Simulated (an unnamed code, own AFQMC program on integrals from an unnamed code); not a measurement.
**CH9N3Sn, singlet: energetics from AFQMC and coupled cluster**

```csv
atom,x (Å),y (Å),z (Å)
C,-1.5628,1.2293,-0.0241
Sn,0.1444,-0.0699,0.0317
N,1.7098,0.3726,1.2554
N,-0.4786,-1.8679,0.7840
N,1.0281,-0.0128,-1.8116
H,-2.0671,1.1554,-0.9986
H,-2.2683,0.9478,0.7703
H,-1.2434,2.2698,0.1289
H,1.4622,0.3553,2.2426
H,2.1354,1.2755,1.0560
H,0.2320,-2.5956,0.7292
H,-1.3215,-2.2309,0.3430
H,0.3946,-0.2130,-2.5830
H,1.8223,-0.6448,-1.8949
```

Geometry: a PBE0/def2-SVP stationary point, not shown to be a minimum. Basis def2-SVP with its core potentials. Only valence electrons are correlated. AFQMC by an in-house program on the Cholesky factors that the unnamed code writes for its CCSD(T) run. The CISD trial takes its coefficients from CCSD amplitudes. Released means that phaseless walkers are propagated on without the constraint, phases kept. ± is one standard error of the sampling. No spin–orbit coupling.

Best estimates are CCSD(T) at the basis-set limit (def2-TZVPP/QZVPP) plus the step from CCSD(T) to the highest rung at hand in def2-SVP, named in the table (released AFQMC can keep some 10 meV of bias). Fragments are relaxed and keep their bonds. No zero-point, core-correlation or spin–orbit terms. Other levels are in def2-SVP, the functionals in def2-TZVP; a dash marks a level that is missing or breaks spin symmetry for a member.

Cautions: inner d shell frozen; no spin-orbit coupling; CH₉N₃Sn (singlet): the released value is read at 0.63 1/Eh with a noise of 19 meV, more than in the cases checked, later times being too noisy (meV from the phaseless value at times in 1/Eh: -2 ± 15 at 0.21, -1 ± 19 at 0.42, 10 ± 19 at 0.63, -20 ± 23 at 0.90); SnN₃H₆ (doublet): the released value is read at 0.90 1/Eh with a noise of 15 meV, more than in the cases checked (meV from the phaseless value at times in 1/Eh: -2 ± 10 at 0.21, -12 ± 8 at 0.42, -33 ± 11 at 0.63, -9 ± 15 at 0.90); CH3 (doublet): full CI with its own frozen core.

| process | best estimate (kJ/mol) | highest rung |
| --- | --- | --- |
| Sn2–C1 → SnN3H6 (doublet) + CH3 (doublet) | 294 ± 2 | released AFQMC |
| to free atoms | 4674 ± 2 | released AFQMC |

Errors against the best estimates in kJ/mol, the processes numbered in the order above:

```tsv
level	error, 1	error, 2
MP2	-1	-399
CCSD(T)	-18	-419
ph-AFQMC/CISD	-19 ± 1	-414 ± 0.9
CCSD(T)/CBS	3	-3
PBE	-41	27
r2SCAN	-48	-79
PBE0	-26	-79
B3LYP	-49	-65
wB97M-V	-3	-23
B2PLYP	-26	-107
```

Cost at the first geometry (cards were shared with other jobs): PBE0/def2-SVP, 7.5 s on 1 thread of AMD EPYC 7R13 Processor (Zen 3), on a shared host; RCCSD(T)/def2-SVP, 17 s on 1 × NVIDIA H100 80GB HBM3 with 1 thread of AMD EPYC 7R13 Processor (Zen 3), with other jobs on the host; CCSD(T)/def2-QZVPP, 7.4 min on 1 × NVIDIA H100 80GB HBM3 with 1 thread of AMD EPYC 7R13 Processor (Zen 3) (shared host).

Best estimates are given only where the step beyond CCSD(T) is under 0.3 eV and no member's determinant is very poor (T1 over 0.05, or 0.07 for open shells, ⟨S²⟩ too high by 0.3, two states mixed), so the hardest cases are missing from such tables.

The functionals ran in a triple-zeta set and keep a basis error of their own, a few kJ/mol for each bond in atomization energies and more for double hybrids, so close places among them and the extrapolated levels can swap.

Each member of a difference takes its own highest rung, so a best estimate needn't equal the limit plus the step of one row. Released energies are given only where the last usable release times agree within the noise; a slower fall can still hide under it. The exponents were fitted on light atoms, and def2 sets of heavy atoms don't grow evenly, so the limit is rough here.
